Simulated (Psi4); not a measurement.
# S2F2 (Thio-thionyl fluoride): CAM-B3LYP/cc-pCVDZ (sweep point 2)

What is the vertical electron affinity of S2F2 (Thio-thionyl fluoride) at CAM-B3LYP/cc-pCVDZ (sweep point 2)? 

Program for the calculation: Psi4 1.11.

**1. Starting point**

S2F2 has 4 atoms, charge 0, and is taken as a singlet. SMILES: `FS(F)=S`. The shape is that of a GFN2-xTB optimisation.

Bond lengths: F1–S2 1.681 Å, S2–F3 1.682 Å, S2–S4 1.873 Å. Angles: F1–S2–F3 90.0°, F1–S2–S4 108.4°, F3–S2–S4 108.4°.

**2. The energy at CAM-B3LYP/cc-pCVDZ (sweep point 2)**

The input, input.in:

```
memory 1600 MB

molecule m {
  F      1.44868294     0.64560603     2.33776129
  S     -0.97266093    -0.13836575     0.43658343
  F      0.62933549    -2.69951156    -0.55098745
  S     -1.10537640     2.19225238    -2.22335727
  units bohr
  symmetry c1
}

set globals {
  basis                cc-pCVDZ
  puream               true
  scf_type             pk
  dft_radial_points    99
  dft_spherical_points 590
}

energy_value = energy("cam-b3lyp")
```

On the command line:

```sh
psi4 -i input.in -o input.out -n 1
```

input.out:

```text
[...]
  Running in c1 symmetry.
[...]
  Nuclear repulsion =  233.814951940425146
[...]
  Multiplicity = 1
[...]
  Nalpha       = 25
  Nbeta        = 25
[...]
    Number of basis functions: 90
[...]
   @RKS iter   1:  -995.86971365457509   -1.32059e-01   7.29918e-03 DIIS/ADIIS
[...]
   @RKS iter   9:  -995.99981282691965   -3.42853e-08   4.35604e-07 DIIS
[...]
    Orbital Energies [Eh]
    ---------------------
    Doubly Occupied:
       1A    -89.144483     2A    -88.952481     3A    -24.789867
       4A    -24.789635     5A     -8.208325     6A     -8.035844
       7A     -6.171640     8A     -6.170982     9A     -6.162591
      10A     -6.000152    11A     -5.993316    12A     -5.990495
      13A     -1.320162    14A     -1.274161    15A     -0.958229
      16A     -0.749368    17A     -0.618587    18A     -0.590635
      19A     -0.565208    20A     -0.514566    21A     -0.506814
      22A     -0.484255    23A     -0.428794    24A     -0.372478
      25A     -0.347902
[...]
  @RKS Final Energy:  -995.99981282691965
   => Energetics <=
    Nuclear Repulsion Energy =            233.8149519404251464
    One-Electron Energy =               -1843.3615894521517475
    Two-Electron Energy =                 668.5064857893851240
    DFT Exchange-Correlation Energy =     -54.9596611045781600
    Empirical Dispersion Energy =           0.0000000000000000
    VV10 Nonlocal Energy =                  0.0000000000000000
    Total Energy =                       -995.9998128269196513
[...]
 Multipole Moments:
 ------------------------------------------------------------------------------------
     Multipole            Electronic (a.u.)      Nuclear  (a.u.)        Total (a.u.)
 ------------------------------------------------------------------------------------
 L = 1.  Multiply by 2.5417464519 to convert [e a0] to [Debye]
 Dipole X            :          0.6836062           -1.3230281           -0.6394219
 Dipole Y            :         -1.2088296            1.3076640            0.0988344
 Dipole Z            :          1.2065372           -1.1375940            0.0689432
 Magnitude           :                                                    0.6506779
[...]
```

Wall time 20 s (1 thread of Intel Xeon Platinum 8488C (Sapphire Rapids), shared host); peak memory 0.89 GiB.

**3. The doublet anion at the same level**

The input, calc.dat:

```
memory 1.6 GB

molecule geom {
  -1 2
  F      1.44868294     0.64560603     2.33776129
  S     -0.97266093    -0.13836575     0.43658343
  F      0.62933549    -2.69951156    -0.55098745
  S     -1.10537640     2.19225238    -2.22335727
  units au
  symmetry c1
}

set {
  basis cc-pCVDZ
  reference uks
  puream true
  scf_type pk
  dft_radial_points 99
  dft_spherical_points 590
  maxiter 150
}

e_tot, wfn = energy('cam-b3lyp', return_wfn=True)
```

On the command line:

```sh
psi4 -n 1 calc.dat calc.out
```

calc.out:

```text
[...]
  Running in c1 symmetry.
[...]
  Nuclear repulsion =  233.814951940425146
[...]
  Multiplicity = 2
[...]
  Nalpha       = 26
  Nbeta        = 25
[...]
    Number of basis functions: 90
[...]
   @UKS iter   1:  -995.88069832269628   -1.43044e-01   7.61804e-03 ADIIS/DIIS
[...]
   @UKS iter  10:  -996.00672953462140   -2.13167e-08   8.68779e-07 DIIS
[...]
   @S^2 Observed:                7.544209398E-01
[...]
    Orbital Energies [Eh]
    ---------------------
    Alpha Occupied:
       1A    -88.819184     2A    -88.671409     3A    -24.516892
       4A    -24.516479     5A     -7.889446     6A     -7.755949
       7A     -5.853253     8A     -5.851580     9A     -5.845061
      10A     -5.720498    11A     -5.712406    12A     -5.712079
      13A     -1.058283    14A     -1.015202    15A     -0.684614
      16A     -0.485861    17A     -0.368604    18A     -0.330931
      19A     -0.307366    20A     -0.263971    21A     -0.252593
      22A     -0.229782    23A     -0.165592    24A     -0.129329
      25A     -0.093410    26A      0.039201
    Alpha Virtual:
[...]
  @UKS Final Energy:  -996.00672953462140
   => Energetics <=
    Nuclear Repulsion Energy =            233.8149519404251464
    One-Electron Energy =               -1857.2361200735151670
    Two-Electron Energy =                 682.6418802648656765
    DFT Exchange-Correlation Energy =     -55.2274416663969561
    Empirical Dispersion Energy =           0.0000000000000000
    VV10 Nonlocal Energy =                  0.0000000000000000
    Total Energy =                       -996.0067295346213996
[...]
 Multipole Moments:
 ------------------------------------------------------------------------------------
     Multipole            Electronic (a.u.)      Nuclear  (a.u.)        Total (a.u.)
 ------------------------------------------------------------------------------------
 L = 1.  Multiply by 2.5417464519 to convert [e a0] to [Debye]
 Dipole X            :          1.1899754           -1.3230281           -0.1330528
 Dipole Y            :         -1.6303959            1.3076640           -0.3227319
 Dipole Z            :          1.5514380           -1.1375940            0.4138440
 Magnitude           :                                                    0.5414109
[...]
```

Run time: 23 s. Hardware: 1 thread of Intel Xeon Platinum 8488C (Sapphire Rapids), shared host; peak memory 0.87 GiB.

**4. Summary of results**

At CAM-B3LYP/cc-pCVDZ (sweep point 2):

```
                                         quantity          value
                       singlet S2F2: total energy  -995.99981 Eh
                      singlet S2F2: dipole moment         1.65 D
                        singlet S2F2: HOMO energy       -9.47 eV
                        singlet S2F2: LUMO energy       -1.41 eV
                      singlet S2F2: HOMO–LUMO gap        8.06 eV
                      doublet anion: total energy  -996.00673 Eh
doublet anion: HOMO energy (highest over α and β)        1.07 eV
 doublet anion: LUMO energy (lowest over α and β)        6.84 eV
                              doublet anion: ⟨S²⟩          0.754
vertical electron affinity (to the doublet anion)       0.188 eV
```

In words: At fixed nuclei the extra electron is bound by 0.19 eV (4.3 kcal/mol). The basis has no diffuse functions, so the error can be as large as this value. The HOMO (doublet anion) lies at positive energy, 1.07 eV; only total energies tell whether the electron is bound.
